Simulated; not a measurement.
in.yaml

```yaml
crystal:
  periodic: [false, false, false]
  atoms:
    - {symbol: Cu, position_ang: [0.000000, 0.015109, 0.382355]}
    - {symbol: O, position_ang: [0.000000, -0.105079, -1.398874]}
    - {symbol: H, position_ang: [0.000000, 0.715425, -1.900920]}
basis:
  gaussian: {orbitals: def2-SVP}
total_charge: 1
magnetization: {spin_polarized: false, initial_magnetization: 1}
hamiltonian: {pseudopotentials: {relativity: none}}
correlation: {method: bccd, electrons: outside_noble_gas, diis_vectors: 12}
```

```sh
$ dft run in.yaml --threads 1 --pin off --events-out ev --progress --plain --max-ram 2393MiB
```

Output:

```
528 factors; integrals over basis functions are off by at most 7.3e-4 eV
mean field evaluation 1: about -46623.8159 eV, gradient 8.4e1 eV
mean field evaluation 2: about -46623.9257 eV, gradient 8.4e1 eV
mean field evaluation 4: about -46633.3276 eV, gradient 2.7e1 eV
mean field evaluation 8: about -46634.7438 eV, gradient 3.3e-1 eV
mean field evaluation 16: about -46634.7902 eV, gradient 2.0e-6 eV
mean field evaluation 32: about -46634.6331 eV, gradient 1.9e0 eV
mean field evaluation 64: about -46634.4015 eV, gradient 5.6e-1 eV
mean field evaluation 96: about -46626.1110 eV, gradient 6.3e1 eV
mean field evaluation 128: about -46634.1651 eV, gradient 8.2e-2 eV
mean field evaluation 160: about -46634.1664 eV, gradient 1.0e-3 eV
...
mean field -46634.79016329 eV, -1713.7969283047 hartree, gradient 2.0e-6 eV, S^2 0.750000; 12 other end points of the search recorded, 0 dependent functions left out
...
determinant -46634.79016329 eV, -1713.7969283047 hartree, with singles and doubles -46646.39938961 eV, -1714.2235595029 hartree
determinant -46634.36634936 eV, -1713.7813534303 hartree, with singles and doubles -46646.05978128 eV, -1714.2110791271 hartree
determinant -46634.16636531 eV, -1713.7740041518 hartree, with singles and doubles -46645.59242933 eV, -1714.1939042599 hartree
determinant -46633.87194486 eV, -1713.7631844001 hartree, with singles and doubles -46645.46260048 eV, -1714.1891331375 hartree
determinant -46633.44880787 eV, -1713.7476344024 hartree, with singles and doubles -46644.19394058 eV, -1714.1425107459 hartree
determinant -46633.44835835 eV, -1713.7476178827 hartree, with singles and doubles -46644.19361555 eV, -1714.1424988013 hartree
determinant -46634.79016329 eV, -1713.7969283047 hartree, with singles and doubles -46646.43206377 eV, -1714.2247602565 hartree
determinant -46634.36634936 eV, -1713.7813534303 hartree, with singles and doubles -46646.12882246 eV, -1714.2136163439 hartree
10 core orbitals not correlated: weight in the atoms' cores, before any rotation towards them, 1.000 or more for the frozen orbitals, at most 0.000 for the correlated occupied ones
reference -46634.79016329 eV, -1713.7969283047 hartree; 9, 8 occupied and 31, 32 virtual orbitals, 528 factors
second order -11.96105172 eV of doubles, -0.08233329 eV of singles
...
cycle   6  -11.50746012 eV  change   -3.6e-3 eV  update   1.9e-3
cycle   7  -11.50443760 eV  change    3.0e-3 eV  update   1.2e-3
cycle   8  -11.50450431 eV  change   -6.7e-5 eV  update   8.0e-4
cycle   9  -11.50334125 eV  change    1.2e-3 eV  update   6.5e-4
cycle  10  -11.50302577 eV  change    3.2e-4 eV  update   3.6e-4
cycle  11  -11.50250811 eV  change    5.2e-4 eV  update   1.6e-4
cycle  12  -11.50233849 eV  change    1.7e-4 eV  update   6.8e-5
cycle  13  -11.50239247 eV  change   -5.4e-5 eV  update   2.5e-5
cycle  14  -11.50234699 eV  change    4.5e-5 eV  update   1.3e-5
cycle  15  -11.50235610 eV  change   -9.1e-6 eV  update   7.2e-6
Total energy: -46646.29251939 eV, -1714.2196320948 hartree
```

The singles that turn the determinant into the Brueckner one have T1 = 0.053.

Ran on 1 thread of Arm Neoverse V1, shared host: 13 s wall, 0.21 GiB peak host memory.
